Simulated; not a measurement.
Born–Oppenheimer molecular dynamics of C$_{2}$H$_{7}$B (10 atoms, charge 0, multiplicity 1). It starts at the highest image of a converged band. Of that band: Neighbouring images differ by up to 2.5 eV, so the band resolves the path poorly. A vibrational analysis at the climbing image gives one clearly imaginary mode, 1017i cm⁻¹: a first-order saddle point.

The calculation used RKS PBE0/def2-SVP.

```json
{
  "ensemble": "NVE (velocity Verlet)",
  "time step": "0.5 fs",
  "steps asked": "200",
  "starting velocities drawn for": "300 K",
  "seed": "7799"
}
```

Frames 0.5 fs apart, positions in Å, forces in eV/Å.

Velocities at 0 fs (Å/ps):

```
B -3.31 0.48 -3.35
C -1.19 0.44 -4.55
H -10.10 11.60 9.04
H -14.72 24.36 -2.50
H -18.41 -18.23 4.04
H 4.29 -15.75 1.09
C 3.08 -1.38 7.68
H 0.73 16.66 -25.04
H 20.76 -12.02 9.44
H 30.45 -0.56 2.50
```

```xyz
10
Properties=species:S:1:pos:R:3:forces:R:3 time_fs=0 energy_less_start_eV=0.000 T=300
B 0.413 -0.192 -0.739 -0.02 -0.02 0.00
C 0.781 -0.022 1.337 0.01 0.00 0.01
H -0.017 -0.686 1.692 0.00 0.00 0.00
H 1.726 -0.246 1.854 0.00 0.00 0.00
H 0.524 1.039 1.452 0.00 0.00 0.00
H 1.350 -0.314 0.154 0.01 0.00 0.00
C -1.114 0.093 -0.666 0.02 0.03 0.01
H -1.577 -0.854 -0.321 0.01 -0.01 -0.01
H -1.434 0.882 0.035 -0.01 0.00 0.00
H -1.527 0.299 -1.664 0.00 0.00 0.00
10
Properties=species:S:1:pos:R:3:forces:R:3 time_fs=0.5 energy_less_start_eV=0.007 T=293
B 0.411 -0.192 -0.741 0.12 -0.07 0.07
C 0.780 -0.021 1.335 -0.24 -0.18 -0.06
H -0.022 -0.680 1.697 0.08 -0.01 -0.04
H 1.718 -0.234 1.853 0.22 -0.08 0.13
H 0.515 1.030 1.454 -0.03 0.25 -0.03
H 1.352 -0.322 0.154 -0.07 0.04 -0.03
C -1.112 0.092 -0.662 0.23 0.20 -0.20
H -1.577 -0.846 -0.333 -0.15 -0.34 0.14
H -1.424 0.876 0.040 -0.10 0.13 0.09
H -1.512 0.299 -1.663 -0.08 0.07 -0.06
10
Properties=species:S:1:pos:R:3:forces:R:3 time_fs=1 energy_less_start_eV=0.026 T=275
B 0.409 -0.191 -0.742 0.26 -0.13 0.13
C 0.779 -0.021 1.333 -0.46 -0.35 -0.12
H -0.027 -0.674 1.701 0.16 -0.03 -0.07
H 1.712 -0.222 1.852 0.43 -0.15 0.26
H 0.505 1.022 1.456 -0.05 0.48 -0.07
H 1.354 -0.330 0.155 -0.14 0.09 -0.06
C -1.111 0.091 -0.658 0.42 0.38 -0.41
H -1.576 -0.838 -0.345 -0.30 -0.67 0.28
H -1.414 0.870 0.045 -0.18 0.26 0.17
H -1.497 0.299 -1.662 -0.15 0.14 -0.11
10
Properties=species:S:1:pos:R:3:forces:R:3 time_fs=1.5 energy_less_start_eV=0.053 T=249
B 0.408 -0.191 -0.744 0.39 -0.18 0.19
C 0.779 -0.021 1.330 -0.64 -0.49 -0.16
H -0.032 -0.668 1.706 0.23 -0.06 -0.10
H 1.706 -0.210 1.851 0.60 -0.21 0.36
H 0.496 1.014 1.458 -0.07 0.67 -0.10
H 1.356 -0.337 0.155 -0.20 0.13 -0.08
C -1.109 0.091 -0.655 0.59 0.52 -0.59
H -1.577 -0.832 -0.357 -0.43 -0.95 0.39
H -1.404 0.865 0.050 -0.25 0.37 0.24
H -1.482 0.299 -1.661 -0.21 0.20 -0.15
10
Properties=species:S:1:pos:R:3:forces:R:3 time_fs=2 energy_less_start_eV=0.081 T=223
B 0.406 -0.191 -0.745 0.51 -0.24 0.25
C 0.778 -0.021 1.328 -0.76 -0.57 -0.17
H -0.036 -0.663 1.710 0.29 -0.09 -0.13
H 1.702 -0.199 1.852 0.71 -0.26 0.43
H 0.486 1.008 1.459 -0.07 0.80 -0.14
H 1.357 -0.344 0.155 -0.26 0.17 -0.09
C -1.107 0.090 -0.651 0.68 0.62 -0.72
H -1.579 -0.829 -0.367 -0.52 -1.13 0.46
H -1.395 0.861 0.056 -0.32 0.44 0.28
H -1.468 0.299 -1.660 -0.27 0.26 -0.17
10
Properties=species:S:1:pos:R:3:forces:R:3 time_fs=2.5 energy_less_start_eV=0.102 T=202
B 0.405 -0.191 -0.747 0.62 -0.29 0.30
C 0.777 -0.021 1.326 -0.82 -0.58 -0.14
H -0.039 -0.657 1.713 0.33 -0.13 -0.14
H 1.699 -0.188 1.853 0.75 -0.28 0.46
H 0.477 1.005 1.460 -0.06 0.85 -0.18
H 1.358 -0.351 0.155 -0.30 0.20 -0.10
C -1.105 0.090 -0.648 0.70 0.66 -0.81
H -1.582 -0.828 -0.377 -0.55 -1.21 0.49
H -1.387 0.858 0.063 -0.36 0.48 0.29
H -1.454 0.301 -1.660 -0.31 0.31 -0.17
10
Properties=species:S:1:pos:R:3:forces:R:3 time_fs=3 energy_less_start_eV=0.115 T=190
B 0.404 -0.191 -0.748 0.72 -0.35 0.34
C 0.775 -0.021 1.323 -0.80 -0.53 -0.07
H -0.041 -0.652 1.717 0.34 -0.18 -0.15
H 1.698 -0.179 1.856 0.71 -0.28 0.44
H 0.467 1.003 1.461 -0.02 0.83 -0.22
H 1.358 -0.358 0.155 -0.32 0.23 -0.10
C -1.103 0.090 -0.644 0.63 0.61 -0.85
H -1.586 -0.830 -0.385 -0.52 -1.15 0.49
H -1.379 0.856 0.070 -0.39 0.48 0.27
H -1.442 0.303 -1.661 -0.35 0.34 -0.14
10
Properties=species:S:1:pos:R:3:forces:R:3 time_fs=3.5 energy_less_start_eV=0.120 T=185
B 0.403 -0.191 -0.750 0.80 -0.40 0.37
C 0.774 -0.022 1.321 -0.71 -0.41 0.05
H -0.043 -0.648 1.720 0.34 -0.24 -0.15
H 1.699 -0.169 1.860 0.59 -0.27 0.37
H 0.457 1.003 1.461 0.03 0.74 -0.27
H 1.357 -0.364 0.154 -0.33 0.25 -0.10
C -1.101 0.090 -0.641 0.48 0.50 -0.84
H -1.592 -0.834 -0.392 -0.42 -0.97 0.44
H -1.373 0.855 0.078 -0.40 0.43 0.22
H -1.430 0.306 -1.661 -0.38 0.37 -0.10
10
Properties=species:S:1:pos:R:3:forces:R:3 time_fs=4 energy_less_start_eV=0.122 T=183
B 0.402 -0.191 -0.751 0.87 -0.44 0.39
C 0.773 -0.022 1.318 -0.56 -0.23 0.19
H -0.044 -0.644 1.722 0.33 -0.30 -0.14
H 1.701 -0.161 1.864 0.42 -0.25 0.27
H 0.447 1.005 1.461 0.10 0.58 -0.32
H 1.355 -0.369 0.153 -0.33 0.27 -0.08
C -1.099 0.090 -0.638 0.26 0.34 -0.79
H -1.598 -0.841 -0.399 -0.28 -0.70 0.38
H -1.367 0.855 0.086 -0.40 0.35 0.13
H -1.419 0.309 -1.662 -0.40 0.38 -0.03
10
Properties=species:S:1:pos:R:3:forces:R:3 time_fs=4.5 energy_less_start_eV=0.124 T=181
B 0.401 -0.191 -0.752 0.91 -0.48 0.41
C 0.771 -0.023 1.316 -0.38 -0.02 0.36
H -0.044 -0.641 1.725 0.29 -0.35 -0.13
H 1.704 -0.153 1.870 0.21 -0.23 0.13
H 0.437 1.008 1.460 0.18 0.39 -0.37
H 1.352 -0.373 0.153 -0.31 0.28 -0.06
C -1.097 0.090 -0.635 0.00 0.16 -0.72
H -1.605 -0.850 -0.404 -0.10 -0.38 0.30
H -1.362 0.856 0.095 -0.39 0.24 0.03
H -1.409 0.314 -1.663 -0.42 0.39 0.04
10
Properties=species:S:1:pos:R:3:forces:R:3 time_fs=5 energy_less_start_eV=0.132 T=173
B 0.401 -0.192 -0.753 0.95 -0.51 0.41
C 0.769 -0.023 1.314 -0.19 0.21 0.53
H -0.043 -0.638 1.727 0.25 -0.41 -0.11
H 1.708 -0.146 1.875 -0.01 -0.20 -0.01
H 0.428 1.012 1.458 0.27 0.18 -0.41
H 1.349 -0.377 0.151 -0.27 0.29 -0.03
C -1.094 0.090 -0.633 -0.29 -0.01 -0.65
H -1.613 -0.860 -0.408 0.08 -0.04 0.22
H -1.359 0.858 0.104 -0.37 0.12 -0.09
H -1.400 0.320 -1.664 -0.43 0.38 0.13
10
Properties=species:S:1:pos:R:3:forces:R:3 time_fs=5.5 energy_less_start_eV=0.146 T=159
B 0.400 -0.192 -0.754 0.96 -0.53 0.41
C 0.768 -0.024 1.312 0.00 0.43 0.70
H -0.042 -0.637 1.728 0.21 -0.45 -0.09
H 1.712 -0.139 1.881 -0.22 -0.18 -0.15
H 0.420 1.017 1.455 0.35 -0.02 -0.44
H 1.345 -0.381 0.150 -0.22 0.29 0.00
C -1.092 0.090 -0.630 -0.56 -0.15 -0.57
H -1.620 -0.870 -0.412 0.26 0.28 0.15
H -1.356 0.860 0.112 -0.34 -0.01 -0.21
H -1.392 0.326 -1.665 -0.44 0.36 0.21
```

Of the whole run (100 fs, mean temperature of the second half 833 K): The conserved energy stayed within 0.16 meV per atom of its start (net change 0.043 meV per atom), so the integration is sound. The kinetic energy rose, since the run started high on the potential surface and went downhill. It ends in pieces (CH3B + CH4), so much of that is their flight and rotation, not heat. A run of 0.1 ps of so small a system gives no equilibrium averages. The orbitals stay closed-shell, which can raise the energy where a bond breaks towards radicals; this wasn't checked here.

Time of the run: 3.8 min on 1 thread of Intel(R) Xeon(R) 6975P-C (Granite Rapids), with other jobs on the host, peak memory 0.19 GiB.
